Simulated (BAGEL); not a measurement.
# S2F2 (Difluorodisulfane): HF/3-21G (density fitting with cc-pvqz-jkfit)

Aim: the energy change on altering one bond length of S2F2 (Difluorodisulfane) at HF/3-21G (density fitting with cc-pvqz-jkfit), from 2 runs. 

The calculation is run with BAGEL 1.2.2.

4 further runs of the same task are left out: 1 that didn't finish, 3 set aside as unsound or not needed. Runs told in other sessions of the task aren't counted.

### 1 The structure to begin with

S2F2 has 4 atoms, charge 0, and is taken as a singlet. As SMILES, `FSSF`. Geometry: relaxed at PBE0-D4/def2-TZVP.

Bond lengths: F1–S2 1.631 Å, S2–S3 1.890 Å, S3–F4 1.631 Å. Angles: F1–S2–S3 108.6°, S2–S3–F4 108.6°.

### 2 A single-point energy at HF/3-21G (density fitting with cc-pvqz-jkfit)

Contents of input.json:

```json
{ "bagel" : [

{
  "title" : "molecule",
  "basis" : "3-21g",
  "df_basis" : "cc-pvqz-jkfit",
  "angstrom" : "true",
  "geometry" : [
    { "atom" : "F", "xyz" : [      -1.783750,      -0.199930,      -0.621590 ] },
    { "atom" : "S", "xyz" : [      -0.467670,       0.764150,      -0.632370 ] },
    { "atom" : "S", "xyz" : [       1.044990,      -0.276390,      -0.184720 ] },
    { "atom" : "F", "xyz" : [       1.206410,      -0.287820,       1.438680 ] }
  ]
},

{
  "title" : "hf"
},

{
  "title" : "print",
  "file" : "orbitals.molden",
  "orbitals" : "true"
}

]}
```

Command:

```bash
BAGEL_NUM_THREADS=1 BAGEL input.json > input.out
```

Standard output:

```text
* using 1 threads per process

  ===============================================================
  ===============================================================

  *** Geometry ***

  { "atom" : "F", "xyz" : [     -3.370799,     -0.377813,     -1.174635 ] },
  { "atom" : "S", "xyz" : [     -0.883768,      1.444034,     -1.195006 ] },
  { "atom" : "S", "xyz" : [      1.974745,     -0.522301,     -0.349070 ] },
  { "atom" : "F", "xyz" : [      2.279784,     -0.543901,      2.718711 ] },

  Number of auxiliary basis functions:      508

  Since a DF basis is specified, we compute 2- and 3-index integrals:
    o Being stored without compression. Storage requirement is 0.008 GB

  Number of basis functions:       44
  Number of electrons      :       50

    * METHOD: MOLECULE                             0.15

  *** RHF ***

  === Nuclear Repulsion ===
   230.1283191138

      * DIIS with orbital gradients will be used.

  === RHF iteration (3-21g) ===
      0       -988.59552925          0.02811431           0.04
      1       -988.71543208          0.02043713           0.03
      2       -988.78200583          0.00209065           0.03
      3       -988.78576615          0.00044040           0.03
      4       -988.78596582          0.00005746           0.03
      5       -988.78596859          0.00001569           0.03
      6       -988.78596875          0.00000473           0.03
      7       -988.78596877          0.00000154           0.03
      8       -988.78596877          0.00000049           0.03
      9       -988.78596877          0.00000016           0.03
     10       -988.78596877          0.00000006           0.03
     11       -988.78596877          0.00000002           0.03
     12       -988.78596877          0.00000000           0.03
    * SCF iteration converged.

    * Permanent dipole moment:
           (   -0.361655,    -0.305536,     0.511836) a.u.

    * METHOD: HF                                   0.49

    * METHOD: PRINT                                0.00

  ===============================================================
```

Wall time 0.83 s (1 thread of Arm Neoverse V2, shared host).

### 3 The distorted shape at the same level

Contents of input.json:

```json
{ "bagel" : [

{
  "title" : "molecule",
  "basis" : "3-21g",
  "df_basis" : "cc-pvqz-jkfit",
  "angstrom" : "true",
  "geometry" : [
    { "atom" : "F", "xyz" : [   -1.912886,   -0.190786,   -1.920308 ] },
    { "atom" : "S", "xyz" : [   -0.596806,    0.773294,   -1.931088 ] },
    { "atom" : "S", "xyz" : [    0.915854,   -0.267246,   -1.483438 ] },
    { "atom" : "F", "xyz" : [    1.206410,   -0.287820,    1.438680 ] }
  ]
},
{
  "title" : "hf"
},
{
  "title" : "print",
  "file" : "orbitals.molden",
  "orbitals" : "true"
}

]}
```

Command:

```bash
BAGEL_NUM_THREADS=1 BAGEL input.json > input.out
```

Standard output:

```text
* using 1 threads per process

  ===============================================================
  ===============================================================

  *** Geometry ***

  { "atom" : "F", "xyz" : [     -3.614831,     -0.360533,     -3.628856 ] },
  { "atom" : "S", "xyz" : [     -1.127800,      1.461314,     -3.649227 ] },
  { "atom" : "S", "xyz" : [      1.730713,     -0.505022,     -2.803292 ] },
  { "atom" : "F", "xyz" : [      2.279784,     -0.543901,      2.718711 ] },

  Number of auxiliary basis functions:      508

  Since a DF basis is specified, we compute 2- and 3-index integrals:
    o Being stored without compression. Storage requirement is 0.008 GB

  Number of basis functions:       44
  Number of electrons      :       50

    * METHOD: MOLECULE                             0.15

  *** RHF ***

  === Nuclear Repulsion ===
   199.5153333931

      * DIIS with orbital gradients will be used.

  === RHF iteration (3-21g) ===
      0       -988.23422969          0.03556456           0.03
      1       -977.06005124          0.09405580           0.03
      2       -988.39427655          0.02543881           0.03
      3       -988.49480343          0.01280365           0.03
      4       -988.57696532          0.00624728           0.03
      5       -988.59822946          0.00423206           0.03
      6       -988.61176193          0.00287592           0.03
      7       -988.61791759          0.00118981           0.03
      8       -988.61798720          0.00096636           0.03
      9       -988.61815062          0.00031655           0.03
     10       -988.61819118          0.00019045           0.03
     11       -988.61820721          0.00005048           0.03
     12       -988.61820929          0.00003453           0.03
     13       -988.61820975          0.00001434           0.03
     14       -988.61820991          0.00001005           0.03
     15       -988.61820999          0.00000799           0.03
     16       -988.61821009          0.00000616           0.03
     17       -988.61821022          0.00000437           0.03
     18       -988.61821024          0.00000301           0.03
     19       -988.61821026          0.00000216           0.03
     20       -988.61821027          0.00000143           0.03
     21       -988.61821027          0.00000094           0.03
     22       -988.61821027          0.00000045           0.03
     23       -988.61821027          0.00000028           0.03
     24       -988.61821027          0.00000015           0.03
     25       -988.61821027          0.00000010           0.03
     26       -988.61821027          0.00000006           0.03
     27       -988.61821027          0.00000005           0.03
     28       -988.61821027          0.00000004           0.03
     29       -988.61821027          0.00000003           0.03
     30       -988.61821027          0.00000002           0.03
     31       -988.61821027          0.00000001           0.03
     32       -988.61821027          0.00000001           0.03
    * SCF iteration converged.

    * Permanent dipole moment:
           (    0.241815,    -0.587858,     1.876968) a.u.

    * METHOD: HF                                   1.13

    * METHOD: PRINT                                0.00

  ===============================================================
```

Run time: 1.4 s. Hardware: 1 thread of Arm Neoverse V2, shared host.

### 4 Results

Level: HF/3-21G (density fitting with cc-pvqz-jkfit).

| quantity | value |
| --- | --- |
| first shape: total energy | -988.78597 Eh |
| first shape: dipole moment | 1.77 D |
| first shape: HOMO energy | -11.69 eV |
| first shape: LUMO energy | 2.99 eV |
| first shape: HOMO–LUMO gap | 14.68 eV |
| distorted shape: total energy | -988.61821 Eh |
| distorted shape: dipole moment | 5.04 D |
| distorted shape: HOMO energy | -9.80 eV |
| distorted shape: LUMO energy | -3.32 eV |
| distorted shape: HOMO–LUMO gap | 6.48 eV |
| energy change with the S3–F4 bond stretched from 1.631 to 2.937 Å | 4.565 eV |

**Reading.** One bond (distorted shape) is far stretched, which a spin-restricted single reference describes badly; a broken-symmetry solution may lie lower. With the S3–F4 bond stretched from 1.631 to 2.937 Å the energy rises by 4.56 eV (440 kJ/mol). The first shape isn't relaxed at this level, so the change isn't measured from a minimum. A restricted reference can't describe the breaking bond well at this length.
